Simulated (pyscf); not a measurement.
Single points on ωB97X-D3(BJ)/def2-SVP structures (PySCF, gas phase).

Task: For the elementary gas-phase step •H₂C–O–SiH₃ + hydrogen (H₂) → H₃C–O–SiH₃ + H atom (H•) (doublet surface; H–H broken, C–H formed), what barrier and reaction energy does ωB97M-D3(BJ)/def2-TZVP give, measured from the separated reactants?

Result: ΔE‡ = 13.9 kcal/mol, ΔE = +4.8 kcal/mol. Zero-point energy shifts the barrier by +1.1 kcal/mol. It is a hydrogen abstraction, with an imaginary mode of 1422i cm⁻¹. •H₂C–O–SiH₃ lies 5.8 kcal/mol over its isomer H₃C–O–SiH₂• (electronic energy, ωB97M-D3(BJ)/def2-TZVP). H₃C–O–SiH₃ lies 23.7 kcal/mol over its isomer H₃C–SiH₂–OH (electronic energy, ωB97M-D3(BJ)/def2-TZVP). One saddle was located; it need not be the lowest between these sides. The angle at the transferred H is 176°.
